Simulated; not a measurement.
in.yaml

```yaml
crystal:
  periodic: [false, false, false]
  atoms:
    - {symbol: Cu, position_ang: [0.000000, 0.000000, 0.000000]}
    - {symbol: Ge, position_ang: [0.000000, 0.000000, 2.408400]}
basis:
  gaussian: {orbitals: 6-31G, point_charges: [{charge: -0.50, position_ang: [2.728, 0.294, -0.556]}]}
total_charge: 1
magnetization: {spin_polarized: false, initial_magnetization: 4}
correlation: {method: mp2, electrons: valence}
```

```sh
$ dft run in.yaml --threads 1 --pin off --events-out ev --progress --plain --max-ram 2393MiB
```

Log:

```
532 factors; integrals over basis functions are off by at most 1.1e-3 eV
mean field evaluation 1: about -101027.6877 eV, gradient 1.2e2 eV
mean field evaluation 2: about -101027.7410 eV, gradient 1.2e2 eV
mean field evaluation 4: about -101037.6858 eV, gradient 6.8e1 eV
mean field evaluation 8: about -101047.9761 eV, gradient 8.6e0 eV
mean field evaluation 16: about -101048.4356 eV, gradient 9.7e-2 eV
mean field evaluation 32: about -101048.5429 eV, gradient 6.5e-2 eV
mean field evaluation 64: about -101048.5393 eV, gradient 3.1e-2 eV
mean field evaluation 96: about -101048.5429 eV, gradient 5.8e-2 eV
mean field evaluation 128: about -101047.8203 eV, gradient 9.5e-1 eV
mean field evaluation 160: about -101048.5429 eV, gradient 5.7e-3 eV
mean field evaluation 192: about -101048.4498 eV, gradient 1.5e0 eV
mean field evaluation 224: about -101041.7425 eV, gradient 4.8e1 eV
mean field evaluation 256: about -101048.4196 eV, gradient 2.6e-1 eV
mean field evaluation 288: about -101048.5386 eV, gradient 8.6e-2 eV
mean field evaluation 320: about -101047.8879 eV, gradient 5.5e-2 eV
mean field evaluation 352: about -101047.8945 eV, gradient 1.2e-1 eV
mean field -101048.54289599 eV, -3713.4654582653 hartree, gradient 7.7e-6 eV, S^2 6.000000; 14 other end points of the search recorded, 0 dependent functions left out
mean field evaluation 384: about -101046.1663 eV, gradient 6.3e0 eV
mean field evaluation 416: about -101048.6643 eV, gradient 7.3e-2 eV
mean field evaluation 448: about -101048.6167 eV, gradient 1.6e-1 eV
mean field evaluation 480: about -101044.2601 eV, gradient 3.8e1 eV
mean field evaluation 512: about -101042.7004 eV, gradient 2.8e0 eV
mean field evaluation 544: about -101048.5377 eV, gradient 2.4e-1 eV
14 core orbitals not correlated, not the lowest: weight in the atoms' cores, before any rotation towards them, 1.000 or more for the frozen orbitals, at most 0.000 for the correlated occupied ones
reference -101048.54289599 eV, -3713.4654582653 hartree; 18, 14 occupied and 26, 30 virtual orbitals, 532 factors
second order -10.56592259 eV of doubles, -0.05806916 eV of singles
Total energy: -101059.16688774 eV, -3713.8558827609 hartree
```

Ran on 1 thread of Arm Neoverse V2, shared host: 23 s wall, 0.23 GiB peak host memory.
